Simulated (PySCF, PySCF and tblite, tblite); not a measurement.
# C₅H₈O: conformers and averaged spectra, part 4 of 4

PySCF and tblite. Atoms count from 0. The steps go on from the part before.

## Step 20: Couplings, conformer 2: B3LYP/pcSseg-1+pcJ-1

Job settings and geometry (Å):

```
{"job": {"xc": "B3LYP", "basis": {"default": "pcSseg-1", "H": "pcJ-1"}, "nuclei": ["H", "F", "P", "Si", "B"], "kind": "j"}, "charge": 0, "multiplicity": 1}
C     -0.874172     0.380255    -2.441121
C     -1.020500    -0.085002    -1.332214
C     -1.195032    -0.676981    -0.012154
C      0.091092    -0.920021     0.790009
O      0.630123     0.217128     1.385019
C      1.344749     1.071400     0.538849
H     -0.745305     0.797781    -3.422211
H     -1.709804    -1.645799    -0.134248
H     -1.863642    -0.045097     0.596591
H      0.837674    -1.426754     0.145658
H     -0.155896    -1.605929     1.615127
H      2.096652     0.518951    -0.058669
H      1.869729     1.798461     1.174797
H      0.693656     1.621135    -0.162930
```

Log:

```text
coarse grid: 11480 points
cycle   1  E = -270.3260743278  dE =  6.037e-01  |g| = 6.398e-01  |ddm| = 3.226e+00
cycle   2  E = -270.2442932100  dE =  8.178e-02  |g| = 9.311e-01  |ddm| = 1.532e+00
cycle   3  E = -270.4060898799  dE = -1.618e-01  |g| = 1.243e-01  |ddm| = 1.040e+00
cycle   4  E = -270.4088981743  dE = -2.808e-03  |g| = 3.691e-02  |ddm| = 1.165e-01
cycle   5  E = -270.4090970718  dE = -1.989e-04  |g| = 2.485e-02  |ddm| = 4.111e-02
cycle   6  E = -270.4092373563  dE = -1.403e-04  |g| = 6.596e-03  |ddm| = 1.949e-02
cycle   7  E = -270.4092481195  dE = -1.076e-05  |g| = 6.911e-04  |ddm| = 4.960e-03
cycle   8  E = -270.4092482273  dE = -1.078e-07  |g| = 2.005e-04  |ddm| = 7.332e-04
final grid: 110224 points
cycle   9  E = -270.4696416817  dE = -3.465e-05  |g| = 6.018e-03  |ddm| = 2.262e-02
cycle  10  E = -270.4696364602  dE =  5.222e-06  |g| = 7.993e-03  |ddm| = 9.277e-03
cycle  11  E = -270.4696494330  dE = -1.297e-05  |g| = 1.330e-03  |ddm| = 5.562e-03
cycle  12  E = -270.4696497913  dE = -3.584e-07  |g| = 3.605e-04  |ddm| = 1.134e-03
cycle  13  E = -270.4696498131  dE = -2.178e-08  |g| = 2.116e-04  |ddm| = 3.557e-04
cycle  14  E = -270.4696498234  dE = -1.027e-08  |g| = 2.744e-05  |ddm| = 1.667e-04
cycle  15  E = -270.4696498236  dE = -1.637e-10  |g| = 6.897e-06  |ddm| = 3.109e-05
converged SCF energy = -270.4696498236

Indirect spin-spin couplings (Hz)
  i      j    bonds     total        FC       PSO       DSO        SD
  6 H    7 H    4     -4.677    -4.437     1.256    -1.496         -
  6 H    8 H    4     -4.196    -3.961     1.262    -1.498         -
  6 H   10 H    5     -0.245    -0.021     1.060    -1.284         -
  6 H   12 H    7     -0.332    -0.180     0.605    -0.757         -
  6 H   13 H    7     -0.188    -0.127    -0.180     0.120         -
  7 H    8 H    2    -20.230   -20.224     1.984    -1.990         -
  7 H    9 H    3      0.755     0.821     0.498    -0.564         -
  7 H   10 H    3      5.426     5.356    -0.227     0.298         -
  7 H   11 H    5     -0.239    -0.050     0.983    -1.172         -
  7 H   12 H    5     -0.378    -0.124     1.368    -1.622         -
  7 H   13 H    5     -0.545    -0.347     1.066    -1.264         -
  8 H    9 H    3     11.991    12.367     2.320    -2.696         -
  8 H   10 H    3      2.730     2.795     0.448    -0.513         -
  8 H   11 H    5     -0.281    -0.050     1.100    -1.331         -
  9 H   10 H    2    -13.704   -13.602     1.781    -1.884         -
  9 H   11 H    4      0.475     0.174    -1.593     1.894         -
  9 H   12 H    4     -0.594    -0.281     1.408    -1.721         -
  9 H   13 H    4      0.354     0.520     0.521    -0.686         -
 10 H   11 H    4     -0.589    -0.293     1.347    -1.644         -
 10 H   13 H    4     -1.024    -0.663     1.744    -2.105         -
 11 H   12 H    2    -13.005   -12.765     2.159    -2.399         -
 11 H   13 H    2    -10.043    -9.902     1.949    -2.090         -
 12 H   13 H    2    -11.788   -11.582     2.167    -2.374         -
```

Run time: 13 s. Hardware: 1 thread of Intel Xeon 6975P-C, shared host; peak memory 0.86 GiB.

In short: HOMO -6.92 eV, LUMO 0.62 eV; dipole 0.78 D.

## Step 21: Couplings, conformer 3: B3LYP/pcSseg-1+pcJ-1

Job settings and geometry (Å):

```
{"job": {"xc": "B3LYP", "basis": {"default": "pcSseg-1", "H": "pcJ-1"}, "nuclei": ["H", "F", "P", "Si", "B"], "kind": "j"}, "charge": 0, "multiplicity": 1}
C      3.290908     0.474674    -0.354995
C      2.292949    -0.084108     0.042522
C      1.077014    -0.735036     0.506510
C     -0.186057    -0.023770     0.044298
O     -1.280940    -0.713696     0.562625
C     -2.507265    -0.166508     0.194403
H      4.181638     0.965327    -0.700928
H      1.069735    -0.782236     1.608133
H      1.045494    -1.778172     0.150401
H     -0.217578     0.005763    -1.064481
H     -0.174706     1.029731     0.391969
H     -2.649341    -0.166926    -0.904814
H     -2.620469     0.877479     0.549425
H     -3.300187    -0.777093     0.648747
```

Log:

```text
coarse grid: 11480 points
cycle   1  E = -270.3319795055  dE =  6.146e-01  |g| = 6.324e-01  |ddm| = 3.201e+00
cycle   2  E = -270.2541582606  dE =  7.782e-02  |g| = 9.162e-01  |ddm| = 1.751e+00
cycle   3  E = -270.4098224672  dE = -1.557e-01  |g| = 1.228e-01  |ddm| = 1.193e+00
cycle   4  E = -270.4126229781  dE = -2.801e-03  |g| = 3.240e-02  |ddm| = 1.247e-01
cycle   5  E = -270.4127899350  dE = -1.670e-04  |g| = 2.086e-02  |ddm| = 3.535e-02
cycle   6  E = -270.4128890120  dE = -9.908e-05  |g| = 5.718e-03  |ddm| = 1.605e-02
cycle   7  E = -270.4128970870  dE = -8.075e-06  |g| = 6.313e-04  |ddm| = 3.969e-03
final grid: 110224 points
cycle   8  E = -270.4735472002  dE = -3.484e-05  |g| = 6.022e-03  |ddm| = 2.350e-02
cycle   9  E = -270.4735429889  dE =  4.211e-06  |g| = 7.711e-03  |ddm| = 9.119e-03
cycle  10  E = -270.4735550480  dE = -1.206e-05  |g| = 1.178e-03  |ddm| = 5.509e-03
cycle  11  E = -270.4735553148  dE = -2.669e-07  |g| = 2.757e-04  |ddm| = 1.159e-03
cycle  12  E = -270.4735553214  dE = -6.533e-09  |g| = 2.261e-04  |ddm| = 3.087e-04
cycle  13  E = -270.4735553337  dE = -1.229e-08  |g| = 2.546e-05  |ddm| = 1.645e-04
cycle  14  E = -270.4735553338  dE = -1.605e-10  |g| = 5.583e-06  |ddm| = 2.736e-05
converged SCF energy = -270.4735553338

Indirect spin-spin couplings (Hz)
  i      j    bonds     total        FC       PSO       DSO        SD
  6 H    7 H    4     -4.412    -4.174     1.266    -1.504         -
  6 H    8 H    4     -4.391    -4.153     1.269    -1.508         -
  6 H   13 H    7     -0.192    -0.059     0.591    -0.724         -
  7 H    8 H    2    -18.870   -18.884     1.933    -1.919         -
  7 H    9 H    3     13.841    14.231     2.367    -2.757         -
  7 H   10 H    3      5.489     5.534     0.282    -0.326         -
  7 H   11 H    5     -0.154     0.067     1.169    -1.390         -
  7 H   12 H    5     -0.153    -0.018     0.561    -0.697         -
  7 H   13 H    5     -0.256    -0.103     0.752    -0.904         -
  8 H    9 H    3      5.898     5.934     0.235    -0.271         -
  8 H   10 H    3     13.921    14.310     2.367    -2.757         -
  8 H   13 H    5     -0.252    -0.098     0.756    -0.909         -
  9 H   10 H    2     -9.322    -9.309     1.639    -1.653         -
  9 H   11 H    4      0.434     0.242    -1.231     1.423         -
  9 H   12 H    4      0.701     0.852     0.563    -0.715         -
  9 H   13 H    4     -0.787    -0.454     1.535    -1.869         -
 10 H   11 H    4      0.691     0.849     0.598    -0.756         -
 10 H   12 H    4      0.451     0.266    -1.205     1.390         -
 10 H   13 H    4     -0.809    -0.475     1.533    -1.867         -
 11 H   12 H    2     -9.351    -9.159     2.128    -2.321         -
 11 H   13 H    2    -12.452   -12.197     2.252    -2.506         -
 12 H   13 H    2    -12.448   -12.193     2.251    -2.506         -
```

It took 12 s on 1 thread of Intel Xeon 6975P-C, shared host; peak memory 0.89 GiB.

Key values: HOMO -7.31 eV, LUMO 0.87 eV; dipole 1.22 D.

## Step 22: Couplings, conformer 4: B3LYP/pcSseg-1+pcJ-1

Job settings and geometry (Å):

```
{"job": {"xc": "B3LYP", "basis": {"default": "pcSseg-1", "H": "pcJ-1"}, "nuclei": ["H", "F", "P", "Si", "B"], "kind": "j"}, "charge": 0, "multiplicity": 1}
C      2.515990     1.389035    -0.054944
C      1.922031     0.339725     0.050857
C      1.211729    -0.928296     0.157089
C     -0.231338    -0.865742    -0.318381
O     -0.952626    -0.033058     0.532296
C     -2.271045     0.165127     0.133134
H      3.039085     2.323080    -0.140114
H      1.217558    -1.266135     1.206926
H      1.745292    -1.696658    -0.427180
H     -0.656278    -1.891905    -0.323425
H     -0.267423    -0.493852    -1.363368
H     -2.747133     0.835116     0.862834
H     -2.844704    -0.783629     0.100631
H     -2.335617     0.634047    -0.869372
```

Log:

```text
coarse grid: 11480 points
cycle   1  E = -270.3245625306  dE =  6.237e-01  |g| = 6.484e-01  |ddm| = 3.225e+00
cycle   2  E = -270.2288699660  dE =  9.569e-02  |g| = 9.703e-01  |ddm| = 1.547e+00
cycle   3  E = -270.4081628418  dE = -1.793e-01  |g| = 1.194e-01  |ddm| = 1.055e+00
cycle   4  E = -270.4107606246  dE = -2.598e-03  |g| = 3.090e-02  |ddm| = 1.076e-01
cycle   5  E = -270.4109963675  dE = -2.357e-04  |g| = 6.429e-03  |ddm| = 3.084e-02
cycle   6  E = -270.4109979586  dE = -1.591e-06  |g| = 5.822e-03  |ddm| = 8.056e-03
cycle   7  E = -270.4110063613  dE = -8.403e-06  |g| = 6.658e-04  |ddm| = 4.014e-03
final grid: 110224 points
cycle   8  E = -270.4715911818  dE = -3.385e-05  |g| = 6.338e-03  |ddm| = 2.160e-02
cycle   9  E = -270.4715820727  dE =  9.109e-06  |g| = 8.974e-03  |ddm| = 9.938e-03
cycle  10  E = -270.4715992053  dE = -1.713e-05  |g| = 2.370e-03  |ddm| = 6.388e-03
cycle  11  E = -270.4716005670  dE = -1.362e-06  |g| = 3.094e-04  |ddm| = 1.606e-03
cycle  12  E = -270.4716005818  dE = -1.474e-08  |g| = 1.766e-04  |ddm| = 3.568e-04
cycle  13  E = -270.4716005878  dE = -5.997e-09  |g| = 2.235e-05  |ddm| = 1.489e-04
cycle  14  E = -270.4716005879  dE = -1.185e-10  |g| = 5.659e-06  |ddm| = 2.509e-05
converged SCF energy = -270.4716005879

Indirect spin-spin couplings (Hz)
  i      j    bonds     total        FC       PSO       DSO        SD
  6 H    7 H    4     -4.113    -3.876     1.268    -1.504         -
  6 H    8 H    4     -4.349    -4.106     1.275    -1.518         -
  6 H    9 H    5     -0.178     0.046     1.076    -1.300         -
  6 H   12 H    7     -0.197    -0.035     0.693    -0.855         -
  7 H    8 H    2    -19.310   -19.285     2.035    -2.060         -
  7 H    9 H    3      4.301     4.348     0.283    -0.330         -
  7 H   10 H    3     13.858    14.247     2.364    -2.753         -
  7 H   11 H    5     -0.256    -0.097     0.773    -0.932         -
  7 H   12 H    5     -0.170    -0.028     0.623    -0.765         -
  7 H   13 H    5     -0.171     0.054     1.175    -1.399         -
  8 H    9 H    3      3.309     3.290    -0.023     0.042         -
  8 H   10 H    3      1.757     1.804     0.344    -0.390         -
  8 H   11 H    5     -0.201     0.012     1.232    -1.445         -
  8 H   12 H    5     -0.294    -0.147     0.822    -0.969         -
  8 H   13 H    5     -0.324    -0.161     0.888    -1.050         -
  9 H   10 H    2     -9.312    -9.267     1.693    -1.739         -
  9 H   11 H    4     -0.862    -0.525     1.544    -1.881         -
  9 H   12 H    4      0.562     0.405    -1.104     1.261         -
  9 H   13 H    4      0.703     0.882     0.703    -0.883         -
 10 H   11 H    4     -0.728    -0.396     1.532    -1.863         -
 10 H   12 H    4      0.762     0.896     0.471    -0.604         -
 10 H   13 H    4      0.425     0.208    -1.328     1.545         -
 11 H   12 H    2    -12.355   -12.102     2.236    -2.489         -
 11 H   13 H    2    -12.549   -12.299     2.230    -2.480         -
 12 H   13 H    2     -9.183    -8.992     2.114    -2.304         -
```

It took 13 s on 1 thread of Intel Xeon 6975P-C, shared host; peak memory 0.85 GiB.

Key values: HOMO -7.19 eV, LUMO 0.74 eV; dipole 1.67 D.

## Step 23: The ensemble: properties at PBE0/pcSseg-1

Job settings and geometry (Å):

```
{"job": {"study": "conf", "smiles": "C#CCCOC", "search": {"seed": 1588, "n_embed": 90, "ff_keep": 18, "window": 4.0, "nmax": 7, "temps": [200, 250, 298.15, 350, 400], "t_ref": 298.15, "order": 0.002, "geom": true}, "level": {"nmr": {"xc": "PBE0", "basis": "pcSseg-1"}, "sp": {"xc": "PBE0", "basis": "def2-TZVP"}, "j": {"xc": "B3LYP", "basis": {"default": "pcSseg-1", "H": "pcJ-1"}, "nuclei": ["H", "F", "P", "Si", "B"], "top": 4}}, "kind": "conf"}, "charge": 0, "multiplicity": 1}
C      3.290908     0.474674    -0.354995
C      2.292949    -0.084108     0.042522
C      1.077014    -0.735036     0.506510
C     -0.186057    -0.023770     0.044298
O     -1.280940    -0.713696     0.562625
C     -2.507265    -0.166508     0.194403
H      4.181638     0.965327    -0.700928
H      1.069735    -0.782236     1.608133
H      1.045494    -1.778172     0.150401
H     -0.217578     0.005763    -1.064481
H     -0.174706     1.029731     0.391969
H     -2.649341    -0.166926    -0.904814
H     -2.620469     0.877479     0.549425
H     -3.300187    -0.777093     0.648747
```

Log:

```text
conformer  sym    E(xTB)   E(DFT)   G(298.15 K)  weight  dipole/D
    1     C1      0.247    1.120    0.900   0.1300    1.057
    2     C1      0.269    1.880    1.850   0.0262    0.688
    3     Cs      0.000    0.000    0.000   0.5944    1.117
    4     C1      1.054    0.974    0.598   0.2168    1.603
    5     C1      1.103    1.862    1.719   0.0326    1.548

mean shielding (ppm) by class
class atoms           200 K      250 K   298.15 K      350 K      400 K
  0 C  0            109.228    109.232    109.222    109.205    109.184
  1 C  1            100.492    100.311    100.163    100.034     99.934
  2 C  2            162.672    162.828    162.967    163.093    163.191
  3 C  3            111.446    111.524    111.596    111.665    111.722
  4 O  4            309.713    309.772     309.83    309.885    309.929
  5 C  5            125.332     125.43     125.52    125.605    125.674
  6 H  6             29.492      29.49     29.488     29.485     29.482
  7 H  7,8           28.908     28.916     28.922     28.927     28.932
  8 H  9,10          28.108     28.094      28.08     28.066     28.055
  9 H  11,12,13      27.954     27.958     27.959      27.96      27.96
```

The search (ETKDG and KDG, MMFF94s, GFN2-xTB) embedded 90 structures, kept 5 distinct ones after the force field and 5 after xTB; 5 were carried on (window 4.0 kcal/mol at the search's own energies). Energies: PBE0/def2-TZVP with D3(BJ).

Conformer by conformer (298 K):

```tsv
no.	group	mirror pair	ΔE xTB	ΔE DFT	ΔG	weight (%)	μ (D)	C1–C2–C3–O4 (°)	C2–C3–O4–C5 (°)	A, B, C (GHz)
1	C1	yes	0.25	1.12	0.90	13.0	1.06	-178	-78	14.03, 1.52, 1.47
2	C1	yes	0.27	1.88	1.85	2.6	0.69	78	-78	5.91, 2.49, 1.88
3	Cs	no	0.00	0.00	0.00	59.4	1.12	-179	-179	18.01, 1.41, 1.34
4	C1	yes	1.05	0.97	0.60	21.7	1.60	-66	176	8.03, 1.92, 1.65
5	C1	yes	1.10	1.86	1.72	3.3	1.55	54	66	6.51, 2.23, 1.95
```

Energies in kcal/mol. ΔG holds xTB vibrations and rotation, symmetry numbers and mirror pairs.

Weights (%) by temperature:

```tsv
no.	200 K	250 K	298 K	350 K	400 K
3	79.0	68.2	59.4	52.0	46.5
4	13.3	18.4	21.7	23.9	25.3
1	6.2	10.0	13.0	15.5	17.3
5	0.8	2.0	3.3	4.7	6.0
2	0.6	1.5	2.6	3.9	5.0
```

How the weights hang on the way they are made:

```tsv
scheme	3	4	1	5	2	mean μ (D)
DFT free energy	59	22	13	3	3	1.22
DFT energy, symmetry counted	54	21	16	5	5	1.21
DFT energy alone	70	14	11	3	3	1.18
xTB energy, symmetry counted	24	8	31	7	30	1.04
xTB free energy	32	10	30	6	21	1.08
lowest conformer only	100	0	0	0	0	1.12
equal weights	20	20	20	20	20	1.20
conformers found from three starts alone	63	23	14	0	0	1.22
```

Shifts against references run at the same level ($^{17}$O H2O 334.6, $^{1}$H TMS 31.27, $^{13}$C TMS 184.4 ppm of shielding), by class of atoms, at 298 K:

```tsv
atoms	environment	no. 3	no. 4	no. 1	average
C1	alkyne carbon	83.5	86.2	83.4	84.2
C0	terminal alkyne carbon	75.2	74.5	75.7	75.2
C3	sp3 CH2 bonded to O	73.1	72.6	72.5	72.8
C5	methyl carbon bonded to O	59.2	59.4	57.2	58.9
C2	propargylic sp3 CH2	21.9	22.5	17.9	21.4
H11, H12, H13	hydrogen on a methyl carbon bonded to O	3.32	3.30	3.22	3.31
H9, H10	hydrogen on an sp3 CH2 bonded to O	3.14	3.09	3.43	3.19
H7, H8	hydrogen on a propargylic sp3 CH2	2.37	2.29	2.34	2.34
H6	hydrogen on a terminal alkyne carbon	1.77	1.76	1.79	1.78
O4	ether oxygen	24.9	25.7	23.0	24.7
```

Couplings (Hz, B3LYP/pcSseg-1+pcJ-1; one pair named for each class), from conformers that hold 97 % of the weight:

```tsv
pair	bonds	no. 3	no. 4	no. 1	average
H7–H8	2	-18.9	-19.3	-18.2	-18.9
H11–H12	2	-11.4	-11.4	-11.6	-11.4
H9–H10	2	-9.3	-9.3	-13.6	-10.0
H7–H9	3	13.9	3.0	13.6	11.1
H7–H10	3	5.7	8.6	5.5	6.4
H6–H7	4	-4.4	-4.2	-4.3	-4.4
```

Effective distances for nuclear Overhauser effects, ⟨r⁻⁶⟩^(−1/6) over all pairs of two classes (Å): H7···H9 2.65; H9···H11 2.82; H7···H11 3.74.

## Step 24: Outcome

This closing draws on all 4 parts.

| quantity | value |
| --- | --- |
| conformers | 5; the first in weight is no. 3 (Cs), 59 % at 298 K |
| root-mean-square dipole | 1.24 D |
| averaged $^{13}$C shifts (PBE0/pcSseg-1) | 84.2, 75.2, 72.8, 58.9, 21.4 ppm |
| averaged $^{1}$H shifts (PBE0/pcSseg-1) | 3.31, 3.19, 2.34, 1.78 ppm |

**Reading.** At 298 K conformer 3 holds 59 % of the ensemble (79 % at 200 K, 46 % at 400 K). Among conformers over 5 %, C2 differs by 4.6 ppm, while the average moves by 0.5 ppm from 200 to 400 K. Among vicinal couplings, H7–H9 differs most between the conformers listed (13.9 for no. 3, 3.0 for no. 4, 13.6 for no. 1; average 11.1 Hz).
